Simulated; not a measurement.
Two isomers of C4H6S: A = `C#CCCS`, B = `C=CC(C)=S`.

Isolated molecules relaxed with PBE0-D4/def2-TZVP; ΔE leaves out vibrations. CCSD(T)/CBS adds triple-zeta CCSD(T) − MP2 to the extrapolated MP2 energy (def2 sets, frozen cores). Functionals use def2-TZVPP. B3LYP here is the variant with VWN-RPA as its local correlation; programs differ in this. Each species was taken in one conformer, which may not be the lowest.

Problem. Which isomer does CCSD(T)/CBS put lower? Give the gap. (An estimate is asked.)

Solution. The program gave: B, by 76.4 kJ/mol.

Problem. Give E(B) − E(A) in kJ/mol with PBE0-D4, PBE-D4, B3LYP-D4, HF/def2-TZVPP, r2SCAN-D4, B3LYP, B2PLYP. (Best estimate.)

Solution. Computed: PBE0-D4 -86.7, PBE-D4 -93.9, B3LYP-D4 -89.1, HF/def2-TZVPP -68.9, r2SCAN-D4 -92.5, B3LYP -87.3, B2PLYP -81.2. None reverses the order clearly.

Largest T1 diagnostic: 0.017.

From PBE to PBE0 (25 % exact exchange), in def2-TZVPP and without D4, E(B) − E(A) moves by +7.0 kJ/mol.

Wall times of runs on species here (11 atoms): PBE0-D4/def2-TZVPP single point (2 runs), 2.5 to 2.7 s each; PBE0-D4/def2-TZVP vibrational analysis, 2.4 min. They ran on 4 threads of Arm Neoverse V1 (where recorded). Some hosts were shared, and the program was a development build.
